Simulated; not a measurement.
Input (PBE0/def2-SVP):

Input:
```yaml
crystal:
  periodic: [false, false, false]
  atoms:
    - {symbol: F, position_ang: [0.00000000, 0.00000000, 0.00000000]}
basis:
  gaussian:
    orbitals: def2-SVP
hamiltonian:
  xc: {name: PBE0}
magnetization: {spin_polarized: true, initial_magnetization: 1}
scf: {lower_state_search: full}
```

End of the output:

```
integrals: 0.00 GiB planned
71 factors; integrals over basis functions are off by at most 8.0e-5 eV
mean field: 0.04 GiB planned
mean field evaluation 1: about -2708.8031 eV, gradient 4.8e0 eV
mean field evaluation 2: about -2708.8032 eV, gradient 4.8e0 eV
mean field evaluation 4: about -2708.8656 eV, gradient 8.7e-1 eV
mean field evaluation 8: about -2708.8679 eV, gradient 1.5e-4 eV
mean field evaluation 16: about -2708.8653 eV, gradient 8.7e-1 eV
mean field evaluation 32: about -2708.8679 eV, gradient 1.5e-3 eV
mean field -2708.86786832 eV, -99.5490580241 hartree, gradient 1.3e-6 eV, S^2 0.751072; 2 other end points of the search recorded, 0 dependent functions left out
reference -2708.86787035 eV, -99.5490580989 hartree; 5, 4 occupied and 9, 10 virtual orbitals, 71 factors
Total energy: -2708.86787035 eV, -99.5490580989 hartree
```
